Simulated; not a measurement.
A nudged elastic band was laid between two geometries of CH2AlSi (5 atoms, charge 0, multiplicity 2).

Method: UKS PBE-D4/def2-SVP.

* movable images: 5
* climbing image: yes
* spring: 5.0 eV/Å²
* optimiser: quadratic models (default)
* start path: through a guess of the saddle point
* force threshold: 0.05 eV/Å
* iteration limit: 60
* end points: relaxed

Initial state:

```xyz
5
Properties=species:S:1:pos:R:3
Al -1.489 -0.185 -0.600
C 0.129 0.137 0.149
Si 1.764 -0.409 0.209
H -3.034 0.019 -0.912
H 2.631 0.438 1.154
```

Final state:

```xyz
5
Properties=species:S:1:pos:R:3
Al -0.869 -0.192 -0.420
C 0.814 0.209 0.414
Si 1.311 -1.188 -0.551
H -2.406 0.195 -0.577
H 1.151 0.976 1.134
```

Problem. What changes between the two ends?

Solution. Bonds broken: Si3–H5. Bonds formed: Al1–Si3, C2–H5.

Problem. Give the energies along the band, and the barrier.

Solution. It converged. The highest image is number 2 of 0 to 6, 0.247 eV above the first end and 1.935 eV above the last; the last end lies 1.687 eV below the first. A vibrational analysis at the climbing image gives one clearly imaginary mode, 641i cm⁻¹: a first-order saddle point.

```tsv
image	path coordinate (Å)	energy (eV)	Si3–H5 (Å)	Al1–Si3 (Å)	C2–H5 (Å)
0	0.00	0.000	1.54	3.36	2.71
1	0.74	0.078	1.54	3.50	2.50
2	1.48	0.247	1.57	3.57	1.97
3	2.16	-0.665	1.83	3.53	1.22
4	2.84	-1.039	2.44	3.27	1.11
5	3.52	-1.463	2.70	2.67	1.10
6	4.20	-1.687	2.75	2.40	1.10
```

Problem. What is the geometry of the highest image?

Solution. 
```xyz
5
Properties=species:S:1:pos:R:3
Al -1.324 -0.208 -0.795
C 0.428 -0.183 -0.189
Si 2.135 -0.335 0.071
H -2.791 0.275 -0.390
H 1.553 0.450 1.304
```

Problem. What are the harmonic wavenumbers there?

Solution. 641i, 120, 219, 337, 402, 483, 1132, 1846, 1874 cm⁻¹.

Time of the run: 4.3 min on 1 thread of Arm Neoverse N1, with other jobs on the host, peak memory 0.12 GiB.
